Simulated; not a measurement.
Job for the program: R-PBE0/def2-TZVPPD on NH3 (SMILES N) with ghost functions. Files ending in .json are basis or fitting sets from the Basis Set Exchange.

Input:
```yaml
crystal:
  periodic: [false, false, false]
  atoms:
    - {symbol: N, position_ang: [-0.16830280, -0.11107871, 0.05894854]}
    - {symbol: H, position_ang: [-0.71802035, 0.65433337, -0.31429289]}
    - {symbol: H, position_ang: [0.74830942, -0.06501368, -0.37131819]}
    - {symbol: H, position_ang: [-0.60370280, -0.97437965, -0.24516429]}
basis:
  gaussian:
    orbitals: def2-TZVPPD.json
    ghost_atoms:
      - {symbol: H, position_ang: [-0.00909885, 0.01021740, 2.66939591]}
      - {symbol: H, position_ang: [0.03620904, 0.04474657, 3.41524066]}
hamiltonian:
  xc: {name: PBE0}
scf: {lower_state_search: off}
```

The head of its log:

```
WARN dft: RAYON_NUM_THREADS=1 ignored (pool sized by the plan → 1); use --threads N
Functional definition: PBE0
these checks for a lower state are left out or cut short: stability, starts, cluster_reference, orbital_swaps, neighbouring_geometries, increment
integrals: 0.02 GiB planned
460 factors; their error is unknown
mean field: 0.25 GiB planned
mean field evaluation 1: about -1532.5451 eV, gradient 5.4e1 eV
mean field evaluation 2: about -1526.2813 eV, gradient 7.3e1 eV
```

**Question.** What total energy does the run end on?

**Answer.** -56.5173 hartree.
